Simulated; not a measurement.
Antifluorite Na2Se

All values below come from PBEsol (PAW).

Run with plane-wave cutoff 520 eV, 10×10×10 k mesh, Fermi–Dirac smearing 0.01 eV, scalar-relativistic PAW data made under PBE.

Cell: relaxed at this level.

```json
{
 "band_gap": "2.00 eV (on the SCF k mesh)",
 "lattice_parameter_a": "6.772 Å",
 "bulk modulus B0": "25.2 GPa"
}
```

Note: the bulk modulus is −V dP/dV from two relaxed cells at ±2 % in volume.

Spin–orbit coupling is not included.

The program is a quantum-chemistry and plane-wave code.
